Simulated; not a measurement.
Reaction (substitution at a C–C bond): `C/C=C\CC` + `CCCCS` → `CCCCSC` + `C/C=C\C`

Gas-phase electronic energies from the program, PBE0-D4/def2-TZVP geometries. CCSD(T)/CBS is the MP2 limit (def2-TZVPP, def2-QZVPP) plus CCSD(T) − MP2 in def2-TZVPP, frozen cores. Double bonds are as drawn, so ΔE can hold a change between cis and trans. Functionals use def2-TZVPP. HSE06 is defined as in plane-wave codes. Each species was taken in one conformer, which may not be the lowest.

`C/C=C\CC`:

Cartesian coordinates in Å:
```
C -0.219 -1.952 -0.943
C -0.644 -1.344 0.351
C -0.232 -0.197 0.883
C 0.746 0.778 0.315
C 0.117 2.146 0.070
H 0.244 -2.930 -0.778
H -1.084 -2.124 -1.592
H 0.492 -1.333 -1.490
H -1.377 -1.919 0.913
H -0.660 0.091 1.842
H 1.180 0.400 -0.614
H 1.580 0.893 1.018
H -0.311 2.552 0.990
H 0.856 2.862 -0.299
H -0.688 2.078 -0.666
```

`CCCCS`:

Z-matrix (Å, degrees):
```
C
C 1 1.519
H 1 1.093 2 111.1
H 1 1.093 2 111.1 3 -119.6
H 1 1.092 2 111.5 3 120.2
C 2 1.521 1 112.7 3 59.7
H 2 1.096 1 109.7 3 -178.3
H 2 1.096 1 109.7 3 -62.2
C 6 1.516 2 112.6 1 179.6
H 6 1.095 2 110.1 1 -58.4
H 6 1.096 2 109.5 1 58.0
S 9 1.811 6 114.4 2 177.5
H 9 1.094 6 110.5 2 60.2
H 9 1.093 6 111.2 2 -58.3
H 12 1.343 9 96.7 6 62.1
```

`CCCCSC`:

Cartesian coordinates in Å:
```
C -2.420 -0.962 -0.024
C -1.002 -0.895 -0.563
C -0.405 0.498 -0.473
C 1.025 0.594 -0.981
S 2.252 -0.346 -0.047
C 2.300 0.605 1.476
H -2.454 -0.673 1.030
H -3.086 -0.288 -0.571
H -2.831 -1.971 -0.103
H -0.359 -1.593 -0.017
H -0.987 -1.223 -1.609
H -1.019 1.196 -1.056
H -0.454 0.854 0.562
H 1.092 0.198 -1.999
H 1.355 1.636 -1.022
H 3.081 0.167 2.097
H 1.356 0.555 2.022
H 2.555 1.648 1.278
```

`C/C=C\C`:

```xyz
12

C    -0.364   -1.393    0.754
C     0.674   -0.324    0.701
C     0.685    0.758   -0.073
C    -0.337    1.169   -1.078
H     0.073   -2.369    0.522
H    -0.787   -1.473    1.761
H    -1.186   -1.222    0.059
H     1.513   -0.458    1.380
H     1.533    1.432    0.028
H     0.112    1.258   -2.072
H    -1.168    0.468   -1.149
H    -0.748    2.153   -0.833
```

| level | ΔE (eV) |
| --- | --- |
| r2SCAN0-D4 | 0.02 |
| HSE06-D4 | 0.01 |
| revPBE | 0.02 |
| BLYP | 0.04 |
| HSE06 | 0.03 |
| RPA@PBE/def2-TZVPP | 0.09 |
| CCSD/def2-SVP | 0.17 |
| CCSD/def2-TZVPP | 0.08 |

**Question.** What does CCSD(T)/CBS give? (An estimate is asked.)

**Answer.** The program gave: +0.04 eV. The listed levels differ from it by -0.02, -0.03, -0.02, 0.00, -0.01, 0.05, 0.13, 0.04 eV.

Largest T1 diagnostic among the species: 0.010.

From BLYP to BHLYP (50 % exact exchange), in def2-TZVPP and without D4, ΔE moves by +0.03 eV. Leaving LDA and LC-ωPBE aside and taking each functional with its dispersion term where it has one, the values, not all of them listed here, spread over 0.07 eV, from revPBE-D4 to B2PLYP. In def2-TZVPP, CCSD(T) changes the Hartree–Fock value by −0.05 eV (the triples alone add −0.02 eV) and MP2 changes it by −0.08 eV.

CCSD(T)/CBS has its own doubt, a few kJ/mol and more with outer-core shells, so smaller differences from it don't rank the levels.

Wall-clock times of runs on species here (12 to 18 atoms): revPBE-D4/def2-TZVPP single point (4 runs), 1.6 to 3.1 s each on 2 to 4 threads, plus one NVIDIA H100 GPU for one of the runs; PBE0-D4/def2-TZVPP single point (4 runs), 1.8 to 4.6 s each on 2 to 4 threads, plus one NVIDIA H100 GPU for one of the runs; r2SCAN0-D4/def2-TZVPP single point (4 runs), 2.5 to 7.5 s each on 2 to 4 threads, plus one NVIDIA H100 GPU for one of the runs; CCSD(T)/def2-SVP single point (4 runs), 2.6 to 12 s each on 2 to 4 threads, plus one NVIDIA H100 GPU for one of the runs; PBE0-D4/def2-TZVP relaxation (4 runs), 18 to 52 s each on 2 to 4 threads, plus one NVIDIA H100 GPU for one of the runs; PBE0-D4/def2-TZVP vibrational analysis (3 runs), 96 s to 4.7 min each on 4 threads. They ran on various AMD EPYC, Arm Neoverse and Intel Xeon processors. The hosts and some GPUs were shared with other jobs. The program was a development build.
